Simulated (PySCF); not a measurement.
# MgO (magnesium oxide) at B3LYP/STO-3G

What is the vertical ionisation energy of MgO (magnesium oxide) at B3LYP/STO-3G? The job is set up through a Python script.

Program for the calculation: PySCF 2.14.0.

### Step 1. The structure to begin with

MgO: 2 atoms, total charge 0, spin state singlet. As SMILES, `[O]=[Mg]`. The coordinates come from a PBE0-D4/def2-TZVP relaxation.

Bond lengths: O1–Mg2 1.733 Å.

### Step 2. The energy at B3LYP/STO-3G

Contents of run.py:

```python
from pyscf import gto, dft

molecule = gto.M(
    atom='''
O      0.000000     0.000000    -0.085642
Mg     0.000000     0.000000     3.188516
''',
    unit='bohr',
    max_memory=1860,
    verbose=3,
    basis='sto-3g',
)

ks = dft.RKS(molecule)
ks.xc = 'b3lyp'
ks.conv_tol = 1e-10
ks.grids.level = 5
ks.kernel()
if not ks.converged:
    ks = ks.newton().run(ks.mo_coeff, ks.mo_occ)

etot = ks.e_tot
print('E(%s) = %.9f' % ('B3LYP', etot))
```

The run is started by

```console
$ OMP_NUM_THREADS=1 python run.py
```

The program printed:

```text
converged SCF energy = -271.582682170697
E(B3LYP) = -271.582682171
```

Wall time 1.6 s (1 thread of Arm Neoverse V1, shared host); peak memory 0.16 GiB.

### Step 3. The doublet cation

Contents of mol.xyz:

```xyz
2
MgO
O      0.000000     0.000000    -0.045320
Mg     0.000000     0.000000     1.687290
```

Contents of calc.py:

```python
from pyscf import gto, dft

mol = gto.M(
    atom='mol.xyz',
    verbose=3,
    basis='sto-3g',
    max_memory=1860,
    spin=1,
    charge=1,
)

mf = dft.UKS(mol, xc='b3lyp')
mf.grids.level = 5
mf.conv_tol = 1e-10
mf.kernel()
if not mf.converged:
    mf = mf.newton().run(mf.mo_coeff, mf.mo_occ)

e_tot = mf.e_tot
print('E = %.10f Eh' % e_tot)
```

The run is started by

```console
$ OMP_NUM_THREADS=1 python calc.py
```

The program printed:

```text
converged SCF energy = -271.494019253521  <S^2> = 0.77953635  2S+1 = 2.0293214
E = -271.4940192535 Eh
```

Wall time 2.5 s (1 thread of Arm Neoverse V1, shared host); peak memory 0.17 GiB.

### Step 4. Summary of results

Level: B3LYP/STO-3G.

```
                                          quantity          value
                         singlet MgO: total energy  -271.58268 Eh
                        singlet MgO: dipole moment         4.86 D
                          singlet MgO: HOMO energy        0.80 eV
                          singlet MgO: LUMO energy        3.27 eV
                        singlet MgO: HOMO–LUMO gap        2.47 eV
                      doublet cation: total energy  -271.49402 Eh
doublet cation: HOMO energy (highest over α and β)       -9.75 eV
 doublet cation: LUMO energy (lowest over α and β)       -6.29 eV
                              doublet cation: ⟨S²⟩          0.780
vertical ionisation energy (to the doublet cation)       2.413 eV
```

In words: The vertical ionisation energy comes to 2.41 eV (56 kcal/mol). The negative HOMO energy of the first species, -0.80 eV, lies 3.21 eV below that difference. In a minimal basis such a difference can be off by several eV, whatever the method.
